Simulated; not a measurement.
Input file for the program: R-PBE/def2-TZVPPD on SiH4 (SMILES [SiH4]) with ghost functions. Files ending in .json are basis or fitting sets from the Basis Set Exchange.

Input:
```yaml
crystal:
  periodic: [false, false, false]
  atoms:
    - {symbol: Si, position_ang: [0.12859651, -0.11517574, 0.19653468]}
    - {symbol: H, position_ang: [0.47176160, -1.52352107, 0.48203356]}
    - {symbol: H, position_ang: [-1.24484987, 0.18356929, 0.65977926]}
    - {symbol: H, position_ang: [0.19705063, 0.11724844, -1.26637512]}
    - {symbol: H, position_ang: [1.08659517, 0.79310306, 0.86536081]}
basis:
  gaussian:
    orbitals: def2-TZVPPD.json
    ghost_atoms:
      - {symbol: C, position_ang: [-0.42566742, 0.74093078, 3.85549680]}
      - {symbol: F, position_ang: [-0.04908617, -0.48777834, 3.32002541]}
      - {symbol: H, position_ang: [-1.39681214, 1.01744077, 3.44455845]}
      - {symbol: H, position_ang: [-0.48646739, 0.64253638, 4.93954254]}
      - {symbol: H, position_ang: [0.32388636, 1.48429938, 3.58345926]}
hamiltonian:
  xc: {name: PBE}
scf: {lower_state_search: off}
```

Output:

```
WARN dft: RAYON_NUM_THREADS=1 ignored (pool sized by the plan → 1); use --threads N
Functional definition: PBE
these checks for a lower state are left out or cut short: stability, starts, cluster_reference, orbital_swaps, neighbouring_geometries, increment
integrals: 0.14 GiB planned
1045 factors; their error is unknown
mean field: 1.05 GiB planned
mean field evaluation 1: about -7937.3005 eV, gradient 1.4e1 eV
mean field evaluation 2: about -7937.9160 eV, gradient 8.1e0 eV
mean field evaluation 4: about -7938.1647 eV, gradient 1.4e-1 eV
mean field evaluation 8: about -7938.1520 eV, gradient 2.7e-1 eV
mean field evaluation 16: about -7938.1520 eV, gradient 3.1e-6 eV
mean field -7938.15203331 eV, -291.7217065513 hartree, gradient 3.1e-6 eV, S^2 0.000000; 0 other end points of the search recorded, 0 dependent functions left out
reference -7938.15207243 eV, -291.7217079892 hartree; 9, 9 occupied and 235, 235 virtual orbitals, 1045 factors
Total energy: -7938.15207243 eV, -291.7217079892 hartree
Checks for a lower state left out: stability, starts, cluster_reference, orbital_swaps, neighbouring_geometries, increment
```

The run converged.

Cost: around 3 core-seconds (rough).
